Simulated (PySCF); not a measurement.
## TDDFT excited states: C3H8O2

Compound: 2-methoxyethanol, C3H8O2.
SMILES: `O(CCO)C`

Method used: PySCF, TDDFT CAM-B3LYP/aug-cc-pVTZ, vertical, gas phase, core orbitals frozen in the response. One conformer (not necessarily the lowest) at the PBE0-D3(BJ)/def2-TZVP geometry, without solvent, vibrations or thermal averaging. Torsions of this conformer, `[CH3:1][O:2][CH2:3][CH2:4][OH:5]`: C1–O2–C3–C4 174°, O2–C3–C4–O5 -61°, H–O5–C4–C3 51°.

List the vertical singlet excitations with oscillator strengths and describe the spectrum.

```json
{"state": "S1", "λ (nm)": "180.9", "E (eV)": "6.85", "f": "0.023", "main configurations (H = HOMO, L = LUMO)": "H→L (80%)"}
{"state": "S2", "λ (nm)": "177.3", "E (eV)": "6.99", "f": "0.0080", "main configurations (H = HOMO, L = LUMO)": "H-1→L+2 (36%), H-1→L (26%), H-1→L+3 (14%)"}
{"state": "S3", "λ (nm)": "167.2", "E (eV)": "7.41", "f": "0.023", "main configurations (H = HOMO, L = LUMO)": "H→L+2 (54%), H→L+1 (19%)"}
{"state": "S4", "λ (nm)": "165.4", "E (eV)": "7.49", "f": "0.012", "main configurations (H = HOMO, L = LUMO)": "H-1→L+1 (55%), H-1→L (19%)"}
{"state": "S5", "λ (nm)": "164.2", "E (eV)": "7.55", "f": "0.012", "main configurations (H = HOMO, L = LUMO)": "H→L+1 (61%), H→L+2 (17%)"}
{"state": "S6", "λ (nm)": "161.1", "E (eV)": "7.70", "f": "0.015", "main configurations (H = HOMO, L = LUMO)": "H→L+3 (76%)"}
{"state": "S7", "λ (nm)": "159.4", "E (eV)": "7.78", "f": "0.051", "main configurations (H = HOMO, L = LUMO)": "H-1→L+2 (36%), H-1→L+3 (24%), H-1→L (13%)"}
{"state": "S8", "λ (nm)": "155.3", "E (eV)": "7.98", "f": "0.017", "main configurations (H = HOMO, L = LUMO)": "H-1→L+3 (34%), H-1→L (29%), H-1→L+6 (11%)"}
{"state": "S9", "λ (nm)": "152.1", "E (eV)": "8.15", "f": "0.0031", "main configurations (H = HOMO, L = LUMO)": "H→L+4 (38%), H→L+8 (15%), H→L+2 (12%)"}
{"state": "S10", "λ (nm)": "147.4", "E (eV)": "8.41", "f": "0.0025", "main configurations (H = HOMO, L = LUMO)": "H→L+5 (62%), H→L+4 (14%)"}
```

Triplets, Tamm–Dancoff:

```
state  E (eV)  λ (nm)   main configurations (H = HOMO, L = LUMO)
   T1    6.73   184.2                                  H→L (70%)
   T2    6.78   183.0  H-1→L+2 (33%), H-1→L (20%), H-1→L+3 (13%)
   T3    7.27   170.5        H→L+2 (51%), H→L+8 (10%), H→L (10%)
   T4    7.39   167.8                 H-1→L+1 (48%), H-1→L (26%)
```

The lowest singlet comes at 181 nm (661 kJ/mol) in the vacuum ultraviolet; it is weak; its leading configuration is HOMO→LUMO (80%). The strongest level in the table is S7 at 7.78 eV (159 nm, f = 0.051). Löwdin shares by element: HOMO oxygen 53% or more, carbon 28% or more, hydrogen 4% or more; LUMO hydrogen 70% or more (atoms not listed hold the other 30%). Orbital energies (eV): HOMO-3 -11.07, HOMO-2 -10.89, HOMO-1 -9.35, HOMO -9.27, LUMO 0.23, LUMO+1 0.54, LUMO+2 0.66. The oscillator strengths of these states sum to 0.166; summed over the whole spectrum of an exact calculation they would give the number of electrons, 42 (Thomas–Reiche–Kuhn). Of the 10 states listed, 7 reach f = 0.01 and none stays under 0.0005. Singlets were solved by full linear response, triplets in the Tamm–Dancoff approximation.

Without π bonds the low states are Rydberg-like; a valence basis with one diffuse set may place them up to an eV too high.

The TDDFT CAM-B3LYP/aug-cc-pVTZ run behind this (13 atoms in its input) needed 95 s of wall time on 2 threads of AMD EPYC, with a peak memory of 2.1 GiB. The host was shared, so the time is rough.
